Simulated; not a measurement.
**Anti-La2O3-type Mg3Sb2**

Method: HSE06 (PAW).

Run with plane-wave cutoff 460 eV, 6×6×4 k mesh (along the axes of the cell as run), Fermi–Dirac smearing 0.01 eV, scalar-relativistic PAW data made under PBE.

Cell (measured lattice):

Mg$_{3}$Sb$_{2}$ is taken in the trigonal space group P-3m1 (No. 164), Pearson symbol hP5. Cell: a = 4.5619 Å, b = 4.5619 Å, c = 7.2294 Å, α = 90.00°, β = 90.00°, γ = 120.00°. Mg1 on 1a is surrounded by 6 Sb at 3.095 Å (octahedral). Mg2 on 2d is coordinated by 4 Sb at 2.828–2.946 Å (tetrahedral). Sb on 2d is surrounded by 4 Mg at 2.828–2.946 Å and 3 Mg at 3.095 Å. (Neighbours: up to the widest gap in distance over summed covalent radii, below 1.35, at either atom; cation-cation and far metal-metal contacts left out.)

```yaml
band_gap: 0.58 eV
smallest_direct_gap_on_the_k_points_sampled: 1.77 eV
```

Note: cell and atoms aren't relaxed at this level (largest force component 0.11 eV/Å).

Spin–orbit coupling is not included; with these elements it can move the gap by several tenths of an eV or more.

Computed values are for the static lattice.

Computing time: about 6 core-minutes (a rough figure).
